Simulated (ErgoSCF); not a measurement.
# One shape, several levels: BH3 (SMILES [H]B([H])[H])

Aim: a comparison of 4 runs (HF/STO-3G, HF/3-21G, HF/def2-SVP, UBLYP/pc-1) of BH3. 

Program for the calculation: ErgoSCF 3.8.

## Step 1: The system as given

The species is BH3 (4 atoms), meant as a singlet with charge 0. SMILES: `[H]B([H])[H]`. The coordinates come from a GFN2-xTB relaxation.

Bond lengths: B1–H2 1.164 Å, B1–H3 1.165 Å, B1–H4 1.165 Å. Angles: H2–B1–H3 120.0°, H2–B1–H4 120.0°, H3–B1–H4 120.0°.

## Step 2: The energy at HF/STO-3G (run 1)

Contents of molecule.xyz:

```xyz
4
BH3
B      0.000060     0.000030    -0.001400
H      1.163870    -0.030320     0.015280
H     -0.555340     1.023410    -0.018650
H     -0.608600    -0.993120     0.004770
```

Contents of job.ego:

```
set_nthreads("env")
scf.use_diagonalization = 1
tmpdir = "."
scf.output_mulliken_pop = 1
scf.max_number_of_iterations = 120
basis = "STO-3G"
molecule "molecule.xyz"
run "HF"
```

The basis set STO-3G is read from a file made from the Basis Set Exchange's data (not shown).

Run with:

```
$ ergo job.ego
```

Standard output:

```text
[...]
INSC SCF_general constructor, number of basis functions: 8
[...]
INSC Energy   1 =        -18.02296129947
[...]
INDE E_LUMO =          0.23807154110
[...]
INSC Energy   7 =        -26.07066083953  ( diff     -0.000000000000341 )
[...]
RESC CONVERGED after   7 iterations.
RESC FINAL ENERGY:        -26.07066083953
[...]
INSC SCF: dipole_moment_x [atomic units] =       0.00003428
INSC SCF: dipole_moment_y [atomic units] =      -0.00001107
INSC SCF: dipole_moment_z [atomic units] =      -0.00226702
[...]
```

It took 0.46 s on 1 thread of Arm Neoverse V1, shared host; peak memory 0.26 GiB.

## Step 3: A single-point energy at HF/3-21G (run 2)

Contents of input.xyz:

```xyz
4
BH3
B      0.000060     0.000030    -0.001400
H      1.163870    -0.030320     0.015280
H     -0.555340     1.023410    -0.018650
H     -0.608600    -0.993120     0.004770
```

Contents of ergo.in:

```
set_nthreads(1)
molecule "input.xyz"
tmpdir = "."
scf.max_number_of_iterations = 120
scf.use_diagonalization = 1
basis = "3-21G"
scf.output_mulliken_pop = 1
run "HF"
```

The basis set 3-21G is read from a file made from the Basis Set Exchange's data (not shown).

Run with:

```
$ ergo ergo.in
```

Standard output:

```text
[...]
INSC SCF_general constructor, number of basis functions: 15
[...]
INSC Energy   1 =        -12.70505992559
[...]
INDE E_LUMO =          0.07849911649
[...]
INSC Energy   8 =        -26.23648398039  ( diff     -0.000000000021700 )
[...]
RESC CONVERGED after   8 iterations.
RESC FINAL ENERGY:        -26.23648398039
[...]
INSC SCF: dipole_moment_x [atomic units] =       0.00018053
INSC SCF: dipole_moment_y [atomic units] =       0.00010518
INSC SCF: dipole_moment_z [atomic units] =      -0.00214377
[...]
```

Run time: 0.46 s. Hardware: 1 thread of Arm Neoverse V1, shared host; peak memory 0.26 GiB.

Run 3 isn't shown in full; the table further down has it.

## Step 4: The energy at UBLYP/pc-1 (run 4)

Contents of input.ego:

```
set_nthreads(1)
molecule_inline
B      0.00011338     0.00005669    -0.00264562
H      2.19939554    -0.05729650     0.02887502
H     -1.04944051     1.93396461    -0.03524339
H     -1.15008732    -1.87672481     0.00901399
EOF
scf.max_number_of_iterations = 150
basis = "pc-1"
scf.use_diagonalization = 1
scf.output_mulliken_pop = 1
charge = 0
XC.type = "GC2"
scf.starting_guess_disturbance = 0.05
tmpdir = "."
scf.force_unrestricted = 1
run "BLYP"
```

The basis set pc-1 is read from a file made from the Basis Set Exchange's data (not shown).

Run with:

```
$ ergo < input.ego
```

Standard output:

```text
[...]
INDF Weighted mixed functional:
[...]
INSC Energy   1 =         -4.19384540058
[...]
INDE E_LUMO =         -0.10443459323
[...]
INSC Energy  10 =        -26.57257464811  ( diff     -0.000000000020272 )
[...]
RESC CONVERGED after  10 iterations.
RESC FINAL ENERGY:        -26.57257464811
RESC FINAL <S2> =          0.00000000000
[...]
INSC SCF: dipole_moment_x [atomic units] =       0.00017923
INSC SCF: dipole_moment_y [atomic units] =       0.00010009
INSC SCF: dipole_moment_z [atomic units] =      -0.00165740
[...]
```

It took 1.2 s on 1 thread of Arm Neoverse V1, shared host; peak memory 0.26 GiB.

## Step 5: Overview of the runs

```
run        level  SCF iteration cap  integration grid  guess disturbance  energy (Eh)  dipole moment (D)  wall time
  1    HF/STO-3G                120                 –                  –   -26.070661               0.01     0.46 s
  2     HF/3-21G                120                 –                  –   -26.236484               0.01     0.46 s
  3  HF/def2-SVP                120                 –                  –   -26.368804               0.01     0.93 s
  4   UBLYP/pc-1                150               GC2               0.05   -26.572575               0.00      1.2 s
```

## Step 6: Outcome

| quantity | value |
| --- | --- |
| run 4: total energy | -26.57257 Eh |
| run 4: dipole moment | 0.00 D |

What this shows: In run 1 the basis is minimal, so dipoles, gaps and forces are rough. All runs together took 3 s, the longest 1.2 s.
